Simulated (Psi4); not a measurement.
# C2H3S (SMILES [CH]1CS1) at 4 levels

Aim: a comparison of 4 runs (UPBE0/3-21G, UTPSSh/6-311G**, U-wB97X/6-311+G**, UMP3/6-311G) of C2H3S. 

Program for the calculation: Psi4 1.11.

1 further run of the same task is left out (set aside as unsound or not needed).

**1. The system as given**

C2H3S has 6 atoms, charge 0, and is taken as a doublet. As SMILES, `[CH]1CS1`. Geometry: relaxed at GFN2-xTB.

Bond lengths: C1–C2 1.457 Å, C1–S3 1.715 Å, C2–S3 1.830 Å, C1–H4 1.072 Å, C2–H5 1.087 Å, C2–H6 1.082 Å. Angles: C1–C2–S3 61.7°, C2–C1–S3 69.9°, C1–S3–C2 48.4°, C1–C2–H5 122.1°, C1–C2–H6 118.4°, S3–C2–H5 116.3°, S3–C2–H6 113.2°, C2–C1–H4 129.4°, S3–C1–H4 124.5°, H5–C2–H6 114.1°.

**2. The energy at UPBE0/3-21G (run 1)**

Contents of job.dat:

```
memory 1600 MB

molecule m {
  0 2
  C     -0.16916828    -1.66465974     0.41033513
  C      0.45755939     1.00231074     0.13575792
  S     -2.86758381     0.07199857    -0.04601483
  H      0.38720488    -3.24156061    -0.73400742
  H      1.28790505     1.75665161    -1.58523455
  H      0.90408277     2.07527833     1.81916375
  units bohr
  symmetry c1
}

set {
  basis                3-21G
  reference            uks
  puream               true
  e_convergence        1e-09
  d_convergence        1e-08
  scf_type             pk
  dft_radial_points    99
  dft_spherical_points 590
  maxiter              200
}

e, wfn = energy('pbe0', return_wfn=True)
oeprop(wfn, 'MULLIKEN_CHARGES', 'QUADRUPOLE', 'WIBERG_LOWDIN_INDICES', title='PBE0')
```

Launch:

```sh
$ psi4 job.dat job.out -n 1
```

job.out:

```text
[...]
  Running in c1 symmetry.
[...]
  Nuclear repulsion =   94.399015919321130
[...]
  Multiplicity = 2
[...]
  Nalpha       = 16
  Nbeta        = 15
[...]
    Number of basis functions: 37
[...]
   @UKS iter   1:  -473.35706815940335   -1.76058e-02   1.09969e-02 DIIS/ADIIS
[...]
   @UKS iter  12:  -473.45110734996905   -6.25278e-13   7.24519e-09 DIIS
[...]
   @S^2 Observed:                7.536921899E-01
[...]
  @UKS Final Energy:  -473.45110734996905
   => Energetics <=
    Nuclear Repulsion Energy =             94.3990159193211298
    One-Electron Energy =                -837.9942258552523526
    Two-Electron Energy =                 298.3812408457445144
    DFT Exchange-Correlation Energy =     -28.2371382597822631
    Empirical Dispersion Energy =           0.0000000000000000
    VV10 Nonlocal Energy =                  0.0000000000000000
    Total Energy =                       -473.4511073499690497
[...]
 Multipole Moments:
 ------------------------------------------------------------------------------------
     Multipole            Electronic (a.u.)      Nuclear  (a.u.)        Total (a.u.)
 ------------------------------------------------------------------------------------
 L = 1.  Multiply by 2.5417464519 to convert [e a0] to [Debye]
 Dipole X            :         -2.8721544            3.4197012            0.5475468
 Dipole Y            :         -0.3085953            0.4225024            0.1139070
 Dipole Z            :          0.0877033           -0.3652949           -0.2775916
 Magnitude           :                                                    0.6243712
 L = 2.  Multiply by 1.3450342976 to convert [e a0^2] to [Debye ang]
 Quadrupole XX       :        -99.3955524           80.2508306          -19.1447218
 Quadrupole XY       :         -0.3305712            1.0752070            0.7446358
[...]
  Mulliken Charges: (a.u.)
   Center  Symbol    Alpha    Beta     Spin     Total
       1     C     3.68437  2.79360  0.89077 -0.47797
       2     C     3.31319  3.38760 -0.07442 -0.70079
       3     S     7.90520  7.72779  0.17741  0.36701
       4     H     0.36312  0.38388 -0.02076  0.25299
       5     H     0.37096  0.35900  0.01195  0.27004
       6     H     0.36317  0.34812  0.01505  0.28871
   Total alpha = 16.00000, Total beta = 15.00000, Total charge =  0.00000
  Wiberg Bond Indices using Orthogonal Lowdin Orbitals:
[...]
```

It took 12 s on 1 thread of Intel Xeon Platinum 8375C at 2.90GHz (Ice Lake), shared host; peak memory 0.52 GiB.

**3. A single-point energy at UTPSSh/6-311G(d,p) (run 2)**

Contents of run.py:

```python
import numpy as np
from ase.calculators.psi4 import Psi4
from ase import Atoms

mol = Atoms(['C', 'C', 'S', 'H', 'H', 'H'], positions=[
    [-0.089520, -0.880900, 0.217140],
    [0.242130, 0.530400, 0.071840],
    [-1.517460, 0.038100, -0.024350],
    [0.204900, -1.715360, -0.388420],
    [0.681530, 0.929580, -0.838870],
    [0.478420, 1.098190, 0.962660],
])
calc = Psi4(atoms=mol, method='tpssh', basis='6-311G**', memory='1600MB', num_threads=1, charge=0, multiplicity=2, label='c2h3s', reference='uks')
calc.psi4.set_options({'puream': True, 'e_convergence': 1e-09, 'd_convergence': 1e-08, 'scf_type': 'pk', 'dft_radial_points': 99, 'dft_spherical_points': 590, 'maxiter': 200})
mol.calc = calc

print(f'energy: {mol.get_potential_energy():.6f} eV')
```

Launch:

```sh
$ python run.py
```

c2h3s.dat:

```text
[...]
  Running in c1 symmetry.
[...]
  Nuclear repulsion =   94.399016000517278
[...]
  Multiplicity = 2
[...]
  Nalpha       = 16
  Nbeta        = 15
[...]
    Number of basis functions: 80
[...]
   @UKS iter   1:  -475.79248968026030    1.61541e-01   1.07887e-02 ADIIS/DIIS
[...]
   @UKS iter  15:  -476.17019775217386   -1.59162e-12   4.64869e-09 DIIS
[...]
   @S^2 Observed:                7.549765600E-01
[...]
    Orbital Energies [Eh]
    ---------------------
    Alpha Occupied:
       1A    -88.720017     2A    -10.163525     3A    -10.157813
       4A     -7.874741     5A     -5.825184     6A     -5.822239
       7A     -5.817188     8A     -0.866851     9A     -0.621050
      10A     -0.585855    11A     -0.472956    12A     -0.443272
      13A     -0.336689    14A     -0.326686    15A     -0.278516
      16A     -0.193027
    Alpha Virtual:
      17A     -0.015736    18A      0.042503    19A      0.063253
      20A      0.076311    21A      0.109207    22A      0.173087
      23A      0.201380    24A      0.207637    25A      0.262311
[...]
  @UKS Final Energy:  -476.17019775217386
   => Energetics <=
    Nuclear Repulsion Energy =             94.3990160005172783
    One-Electron Energy =                -841.2019952868317887
    Two-Electron Energy =                 304.6833348153707561
    DFT Exchange-Correlation Energy =     -34.0505532812300444
    Empirical Dispersion Energy =           0.0000000000000000
    VV10 Nonlocal Energy =                  0.0000000000000000
    Total Energy =                       -476.1701977521738627
[...]
 Multipole Moments:
 ------------------------------------------------------------------------------------
     Multipole            Electronic (a.u.)      Nuclear  (a.u.)        Total (a.u.)
 ------------------------------------------------------------------------------------
 L = 1.  Multiply by 2.5417464519 to convert [e a0] to [Debye]
 Dipole X            :         -2.8932889            3.4197012            0.5264124
 Dipole Y            :         -0.2949767            0.4225024            0.1275257
 Dipole Z            :          0.1318759           -0.3652949           -0.2334190
 Magnitude           :                                                    0.5897942
[...]
```

Standard output:

```text
energy: -12957.251064 eV
```

It took 74 s on 1 thread of Intel Xeon Platinum 8375C at 2.90GHz (Ice Lake), shared host; peak memory 1.1 GiB.

**4. Energy and gradient at U-wB97X/6-311+G(d,p) (run 3)**

Contents of c2h3s.py:

```python
import psi4

psi4.set_memory('1600 MB')
psi4.set_num_threads(1)
psi4.core.set_output_file('run.log', False)

mol = psi4.geometry("""
0 2
C     -0.16916828    -1.66465974     0.41033513
C      0.45755939     1.00231074     0.13575792
S     -2.86758381     0.07199857    -0.04601483
H      0.38720488    -3.24156061    -0.73400742
H      1.28790505     1.75665161    -1.58523455
H      0.90408277     2.07527833     1.81916375
units au
symmetry c1
no_reorient
no_com
""")

options = {'basis': '6-311+G**', 'reference': 'uks', 'puream': True, 'e_convergence': 1e-09, 'd_convergence': 1e-08, 'scf_type': 'pk', 'dft_radial_points': 99, 'dft_spherical_points': 590, 'maxiter': 200}
psi4.set_options(options)

E, wfn = psi4.gradient("wb97x", return_wfn=True)
psi4.oeprop(wfn, "WIBERG_LOWDIN_INDICES", "MAYER_INDICES", "DIPOLE", title="WB97X")
print('gradient / Eh bohr^-1')
print(E.np.round(6))
print(f'energy = {wfn.energy():.10f} Eh')
for k, v in sorted(psi4.core.scalar_variables().items()):
    print(f'{k:45s} {v:18.10f}')
```

Launch:

```sh
$ python c2h3s.py
```

run.log:

```text
[...]
  Running in c1 symmetry.
[...]
  Nuclear repulsion =   94.399015919321130
[...]
  Multiplicity = 2
[...]
  Nalpha       = 16
  Nbeta        = 15
[...]
    Number of basis functions: 92
[...]
   @UKS iter   1:  -475.96958655197778   -1.85724e-01   6.08247e-03 DIIS/ADIIS
[...]
   @UKS iter  15:  -476.11483364760710   -9.15179e-12   8.12809e-09 DIIS
[...]
   @S^2 Observed:                7.566910433E-01
[...]
  @UKS Final Energy:  -476.11483364760710
   => Energetics <=
    Nuclear Repulsion Energy =             94.3990159193211298
    One-Electron Energy =                -841.1512916022034005
    Two-Electron Energy =                 298.4036470978006719
    DFT Exchange-Correlation Energy =     -27.7662050625254508
    Empirical Dispersion Energy =           0.0000000000000000
    VV10 Nonlocal Energy =                  0.0000000000000000
    Total Energy =                       -476.1148336476070995
[...]
  -Total Gradient:
     Atom            X                  Y                   Z
    ------   -----------------  -----------------  -----------------
       1       -0.001467493493    -0.003341190134    -0.000296438003
       2        0.000854854854    -0.002162076206    -0.001333984613
       3        0.005755504027    -0.003137180460     0.000018857995
       4       -0.003919632805     0.006908291648     0.002477418309
       5       -0.000093840732     0.002292755626     0.001570713076
       6       -0.001180414668    -0.000516615113    -0.002442112036
[...]
 Multipole Moments:
 ------------------------------------------------------------------------------------
     Multipole            Electronic (a.u.)      Nuclear  (a.u.)        Total (a.u.)
 ------------------------------------------------------------------------------------
 L = 1.  Multiply by 2.5417464519 to convert [e a0] to [Debye]
 Dipole X            :         42.0887965          -41.5718016            0.5169949
 Dipole Y            :          2.3677668           -2.2317475            0.1360192
 Dipole Z            :         -2.2831815            2.0402428           -0.2429387
 Magnitude           :                                                    0.5872003
[...]
```

On the terminal:

```text
gradient / Eh bohr^-1
[[-1.467e-03 -3.341e-03 -2.960e-04]
 [ 8.550e-04 -2.162e-03 -1.334e-03]
 [ 5.756e-03 -3.137e-03  1.900e-05]
 [-3.920e-03  6.908e-03  2.477e-03]
 [-9.400e-05  2.293e-03  1.571e-03]
 [-1.180e-03 -5.170e-04 -2.442e-03]]
energy = -476.1148336476 Eh
CURRENT ENERGY                                   -476.1148336476
CURRENT REFERENCE ENERGY                         -476.1148336476
DD SOLVATION ENERGY                                 0.0000000000
DFT FUNCTIONAL TOTAL ENERGY                      -476.1148336476
DFT TOTAL ENERGY                                 -476.1148336476
DFT VV10 ENERGY                                     0.0000000000
DFT XC ENERGY                                     -27.7662050625
GRID ELECTRONS ALPHA                               16.0000000479
GRID ELECTRONS BETA                                15.0000000337
GRID ELECTRONS TOTAL                               31.0000000816
NUCLEAR REPULSION ENERGY                           94.3990159193
ONE-ELECTRON ENERGY                              -841.1512916022
PCM POLARIZATION ENERGY                             0.0000000000
PE ENERGY                                           0.0000000000
SCF ITERATION ENERGY                             -476.1148336476
SCF ITERATIONS                                     15.0000000000
SCF TOTAL ENERGY                                 -476.1148336476
TWO-ELECTRON ENERGY                               298.4036470978
XC GRID RADIAL POINTS                              99.0000000000
XC GRID SPHERICAL POINTS                          590.0000000000
XC GRID TOTAL POINTS                           337312.0000000000
```

Run time: 47 s. Hardware: 1 thread of Intel Xeon Platinum 8375C at 2.90GHz (Ice Lake), shared host; peak memory 0.82 GiB.

**5. Energy and forces at UMP3/6-311G (run 4)**

Contents of c2h3s.xyz:

```xyz
6
C2H3S
C     -0.089520    -0.880900     0.217140
C      0.242130     0.530400     0.071840
S     -1.517460     0.038100    -0.024350
H      0.204900    -1.715360    -0.388420
H      0.681530     0.929580    -0.838870
H      0.478420     1.098190     0.962660
```

Contents of calc.py:

```python
import psi4

psi4.set_memory('1600 MB')
psi4.set_num_threads(1)
psi4.core.set_output_file('output.dat', False)

with open('c2h3s.xyz') as f:
    atoms = ''.join(f.readlines()[2:])
m = psi4.geometry('0 2\n' + atoms + 'symmetry c1')

psi4.set_options({
    'basis': '6-311G',
    'reference': 'uhf',
    'scf_type': 'pk',
    'mp_type': 'conv',
})

energy_value = psi4.gradient('mp3', molecule=m)
print('gradient / Eh bohr^-1')
print(energy_value.np.round(6))
```

Launch:

```sh
$ python calc.py
```

output.dat:

```text
[...]
  Running in c1 symmetry.
[...]
  Nuclear repulsion =   94.399016000517278
[...]
  Multiplicity = 2
[...]
  Nalpha       = 16
  Nbeta        = 15
[...]
    Number of basis functions: 56
[...]
   @UHF iter   1:  -474.80825312878295   -1.75664e-01   5.03139e-03 ADIIS/DIIS
[...]
   @UHF iter  24:  -474.86395651928649    5.68434e-14   5.57590e-11 DIIS
[...]
   @S^2 Observed:                7.669639955E-01
[...]
    Orbital Energies [Eh]
    ---------------------
    Alpha Occupied:
       1A    -91.967830     2A    -11.305702     3A    -11.296259
       4A     -8.974753     5A     -6.656204     6A     -6.654781
       7A     -6.652087     8A     -1.201736     9A     -0.866691
      10A     -0.835317    11A     -0.677537    12A     -0.632472
      13A     -0.490838    14A     -0.466440    15A     -0.422223
      16A     -0.338449
    Alpha Virtual:
      17A      0.130077    18A      0.156491    19A      0.178394
      20A      0.192456    21A      0.216936    22A      0.298168
      23A      0.320279    24A      0.351964    25A      0.414613
[...]
  @UHF Final Energy:  -474.86395651928649
   => Energetics <=
    Nuclear Repulsion Energy =             94.3990160005172783
    One-Electron Energy =                -840.2692516111251280
    Two-Electron Energy =                 271.0062790913214030
    Total Energy =                       -474.8639565192864893
  UHF NO Occupations:
  HONO-2 :   14  A 1.9978976
  HONO-1 :   15  A 1.9958463
[...]
 Multipole Moments:
 ------------------------------------------------------------------------------------
     Multipole            Electronic (a.u.)      Nuclear  (a.u.)        Total (a.u.)
 ------------------------------------------------------------------------------------
 L = 1.  Multiply by 2.5417464519 to convert [e a0] to [Debye]
 Dipole X            :         -2.5808936            3.4197012            0.8388076
 Dipole Y            :         -0.4173024            0.4225024            0.0051999
 Dipole Z            :          0.1825319           -0.3652949           -0.1827630
 Magnitude           :                                                    0.8585031
[...]
	SCS-MP2 Total Energy (a.u.)        :  -475.24573607799312
	SOS-MP2 Total Energy (a.u.)        :  -475.24558348644979
[...]
	SOS-PI-MP2 Total Energy (a.u.)     :  -475.27493940700077
[...]
	MP2 Total Energy (a.u.)            :  -475.24604126107982
[...]
	SCS-MP3 Total Energy (a.u.)        :  -475.25041088732610
[...]
	MP3 Total Energy (a.u.)            :  -475.26474049841170
[...]
```

Standard output:

```text
gradient / Eh bohr^-1
[[-0.039395  0.033416 -0.005142]
 [-0.033774 -0.02419  -0.002605]
 [ 0.083652 -0.020102  0.008185]
 [-0.006288  0.005213  0.000482]
 [-0.000879  0.004292 -0.000479]
 [-0.003316  0.001371 -0.000441]]
```

Run time: 7.8 s. Hardware: 1 thread of Intel Xeon Platinum 8375C at 2.90GHz (Ice Lake), shared host; peak memory 0.31 GiB.

**6. Overview of the runs**

| run | level | task | integration grid | energy (Eh) | dipole moment (D) | HOMO energy (eV) | LUMO energy (eV) | wall time |
| --- | --- | --- | --- | --- | --- | --- | --- | --- |
| 1 | UPBE0/3-21G | energy | 99 radial × 590 angular | -473.451107 | 1.59 | -5.88 | -1.59 | 12 s |
| 2 | UTPSSh/6-311G** | energy | 99 radial × 590 angular | -476.170198 | 1.50 | -5.25 | -2.31 | 74 s |
| 3 | U-wB97X/6-311+G** | gradient | 99 radial × 590 angular | -476.114834 | 1.49 | -8.25 | 0.05 | 47 s |
| 4 | UMP3/6-311G | gradient | – | -475.264740 | – | -9.21 | 2.75 | 7.8 s |

**7. Outcome**

```
                                                         quantity          value
                                              run 4: total energy  -475.26474 Eh
run 4: HOMO energy (Hartree–Fock orbitals) (highest over α and β)       -9.21 eV
 run 4: LUMO energy (Hartree–Fock orbitals) (lowest over α and β)        2.75 eV
                                        run 4: correlation energy     -400.8 mEh
                         run 4: ⟨S²⟩ of the reference determinant          0.767
                                  run 4: largest force on an atom     4.444 eV/Å
```

What this shows: Over runs 1, 2, 3 the dipole moment (its size) runs from 1.49 D (U-wB97X/6-311+G**) to 1.59 D (UPBE0/3-21G). The two ends differ in method and basis. Totals of different functionals can't be ranked against each other. All runs together took 2.3 min, the longest 74 s.
